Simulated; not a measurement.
Related cells compared by their volume per atom.

Cell A: H3C4 (P-1), 14 atoms in the cell; this is a structure built by hand that this text hasn't matched to a measured one, k-point mesh 8×8×6 on the run's own vectors.
```xyz
14
Lattice="3.5966 0.0425 -0.2529 -0.0236 5.1786 -0.2156 -2.0546 -2.0717 6.9155" Properties=species:S:1:pos:R:3 pbc="T T T"
C      1.3900     3.9608     1.0529
C      0.5845    -0.1902     1.7557
C      0.4130    -0.4056     3.1569
C     -0.2060     0.0773     4.3196
C      0.1284    -0.8115     5.3941
C      0.9340     3.3396     4.6913
C      1.1055     3.5550     3.2901
C      1.7245     3.0720     2.1274
H      1.7031     3.8359     0.0214
H      0.2016     0.6402     1.1697
H     -0.8172     0.9693     4.4144
H     -0.1846    -0.6865     6.4256
H      1.3169     2.5091     5.2773
H      2.3357     2.1800     2.0326
```

Cell B: H3C4 (P2₁/c), 56 atoms in the cell; this is a structure built by hand that this text hasn't matched to a measured one, k-point mesh 4×4×5 on the run's own vectors.
```xyz
56
Lattice="10.4128 0.0000 -0.3054 0.0000 8.0615 0.0000 -2.6518 0.0000 6.6870" Properties=species:S:1:pos:R:3 pbc="T T T"
C      6.1429     5.3582     1.4229
C      5.3193     4.3144     1.7351
C      5.8813     3.6664     2.9288
C      5.7134     2.6440     3.8199
C      6.8244     2.7033     4.8061
C      7.6480     3.7473     4.4939
C      7.0859     4.3952     3.3003
C      7.2539     5.4176     2.4091
H      6.0379     6.0500     0.5922
H      4.4207     4.0141     1.2033
H      4.9274     1.8933     3.8460
H      6.9295     2.0115     5.6368
H     -1.8662     4.0475     5.3311
H      8.0399     6.1682     2.3830
C      1.6180     2.7033     4.9588
C      2.4416     3.7472     4.6465
C      1.8796     4.3951     3.4529
C      2.0476     5.4175     2.5617
C      0.9366     5.3582     1.5756
C      0.1130     4.3143     1.8877
C      0.6750     3.6663     3.0814
C      0.5071     2.6439     3.9726
H      1.7231     2.0116     5.7895
H      3.3403     4.0474     5.1783
H      2.8335     6.1682     2.5357
H      0.8314     6.0500     0.7449
H      9.6272     4.0140     1.0505
H     -0.2790     1.8933     3.9986
C      2.9439     1.3275     1.6153
C      3.7676     0.2836     1.3030
C      3.2055     7.6972     0.1094
C      0.7216     6.6747     5.9052
C     -0.3894     6.7341     4.9191
C     -1.2129     7.7780     5.2312
C     -0.6509     0.3645     6.4249
C      1.8330     1.3868     0.6291
H      3.0490     2.0192     2.4460
H      4.6662     8.0449     1.8348
H      1.5076     5.9241     5.8792
H     -0.4945     6.0423     4.0884
H      8.3013     0.0168     4.3940
H      1.0470     2.1375     0.6551
C      4.8170     6.7341     4.7664
C      3.9934     7.7779     5.0786
C      4.5554     0.3644     6.2723
C      7.0393     1.3868     0.4764
C      8.1503     1.3275     1.4626
C      8.9739     0.2835     1.1504
C      8.4119     7.6971    -0.0432
C      5.9280     6.6747     5.7526
H      4.7119     6.0423     3.9357
H      3.0948     0.0166     4.5468
H      6.2533     2.1375     0.5025
H      8.2554     2.0192     2.2933
H     -0.5403     8.0448     1.9876
H      6.7140     5.9240     5.7265
```

Cell C: H3C4 (Pbca), 56 atoms in the cell; this is a structure built by hand that this text hasn't matched to a measured one, k-point mesh 4×4×5 on the run's own vectors.
```xyz
56
Lattice="9.2309 0.0000 0.0000 0.0000 9.0873 0.0000 0.0000 0.0000 6.7679" Properties=species:S:1:pos:R:3 pbc="T T T"
C      7.8280     6.1883     0.2559
C      7.5554     5.0772     6.2770
C      8.7388     4.2111     6.3465
C      9.2738     3.0220     5.9283
C      1.4030     2.8990     6.5119
C      1.6756     4.0101     0.4909
C      0.4922     4.8762     0.4213
C     -0.0428     6.0653     0.8396
H      7.1749     7.0393     0.4177
H      6.6414     4.8639     5.7293
H      8.8181     2.2719     5.2854
H      2.0561     2.0480     6.3501
H      2.5896     4.2234     1.0385
H      0.4129     6.8153     1.4824
C      6.0183     2.8990     3.6399
C      6.2909     4.0101     2.8930
C      5.1075     4.8762     2.9626
C      4.5725     6.0653     2.5443
C      3.2125     6.1883     3.1279
C      2.9399     5.0772     3.8748
C      4.1233     4.2111     3.8052
C      4.6582     3.0220     4.2235
H      6.6714     2.0480     3.8016
H      7.2049     4.2234     2.3453
H      5.0282     6.8153     1.9015
H      2.5593     7.0393     2.9662
H      2.0258     4.8639     4.4225
H      4.2025     2.2719     4.8663
C      3.2126     7.4426     6.5119
C      2.9400     8.5537     0.4909
C      4.1234     0.3325     0.4213
C      4.6584     1.5217     0.8396
C      6.0184     1.6446     0.2560
C      6.2910     0.5336     6.2770
C      5.1076     8.7547     6.3466
C      4.5726     7.5656     5.9283
H      2.5594     6.5916     6.3502
H      2.0260     8.7670     1.0386
H      4.2026     2.2717     1.4825
H      6.6716     2.4957     0.4178
H      7.2050     0.3202     5.7294
H      5.0284     6.8156     5.2855
C      1.4028     1.6446     3.1280
C      1.6755     0.5336     3.8749
C      0.4921     8.7547     3.8053
C     -0.0429     7.5656     4.2236
C      7.8279     7.4426     3.6400
C      7.5553     8.5537     2.8931
C      8.7387     0.3325     2.9627
C      9.2737     1.5217     2.5444
H      2.0560     2.4957     2.9663
H      2.5895     0.3202     4.4226
H      0.4128     6.8156     4.8664
H      7.1747     6.5916     3.8017
H      6.6413     8.7670     2.3454
H      8.8179     2.2717     1.9016
```

Cell D: H3C4 (Pna2₁), 56 atoms in the cell; this is a structure built by hand that this text hasn't matched to a measured one, k-point mesh 3×6×4 on the run's own vectors.
```xyz
56
Lattice="10.8099 0.0000 0.0000 0.0000 5.5854 0.0000 0.0000 0.0000 9.0601" Properties=species:S:1:pos:R:3 pbc="T T T"
C      5.5641     3.6266     4.0875
C      5.6353     4.4349     2.9861
C      6.5394     5.5381     3.3188
C      7.1177     1.0961     2.8395
C      7.9639     1.6695     3.9187
C      7.8863     0.8666     5.0241
C      6.9921     5.3400     4.6896
C      6.4166     4.1925     5.1644
H      4.9724     2.7203     4.1843
H      5.1164     4.2935     2.0425
H      7.0084     1.5294     1.8486
H      8.5497     2.5809     3.8259
H      8.3865     1.0403     5.9735
H      6.5289     3.7489     6.1513
C      5.2458     1.9589     8.6175
C      5.1746     1.1505     7.5162
C      4.2705     0.0473     7.8488
C      3.6923     4.4894     7.3696
C      2.8461     3.9159     8.4487
C      2.9237     4.7188     0.4941
C      3.8178     0.2454     0.1596
C      4.3933     1.3929     0.6344
H      5.8375     2.8651     8.7144
H      5.6936     1.2919     6.5725
H      3.8015     4.0560     6.3786
H      2.2602     3.0045     8.3559
H      2.4235     4.5451     1.4434
H      4.2810     1.8365     1.6213
C     10.6508     0.8338     8.6175
C     10.5796     1.6422     7.5162
C      9.6755     2.7454     7.8488
C      9.0972     3.8888     7.3696
C      8.2510     4.4622     8.4487
C      8.3286     3.6593     0.4941
C      9.2228     2.5473     0.1596
C      9.7983     1.3998     0.6344
H      0.4325    -0.0724     8.7144
H     11.0985     1.5008     6.5725
H      9.2065     4.3221     6.3786
H      7.6652     5.3737     8.3559
H      7.8284     3.8330     1.4434
H      9.6860     0.9562     1.6213
C      0.1592     4.7516     4.0875
C      0.2304     3.9432     2.9861
C      1.1344     2.8400     3.3188
C      1.7127     1.6967     2.8395
C      2.5589     1.1232     3.9187
C      2.4813     1.9261     5.0241
C      1.5872     3.0381     4.6896
C      1.0116     4.1856     5.1644
H     10.3774     5.6578     4.1843
H     -0.2886     4.0846     2.0425
H      1.6035     1.2633     1.8486
H      3.1447     0.2118     3.8259
H      2.9815     1.7524     5.9735
H      1.1239     4.6292     6.1513
```

Computed with an electronic-structure code (plane waves, PAW), the program's default PAW set. Each column's cells are at rest at that level. No structure search was made; lower ones may exist. Larger cells are relaxed from a start prepared with the learned potential CHGNet, on a coarser mesh till forces fall under 0.03 eV/Å, which some starts already meet. The meshes named are those of the closing points.

Values (Å³):

```
cell  PBE+D3(BJ)  r2SCAN+D4 (own geometry)
----  ----------  ------------------------
A           8.89                      8.74
B           9.91                      9.61
C          10.14                      9.84
D           9.77                      9.57
```

With PBE+D3(BJ) the value is lowest for A and highest for C. With r2SCAN+D4 (own geometry) the value is lowest for A and highest for C.

The program is an electronic-structure code.
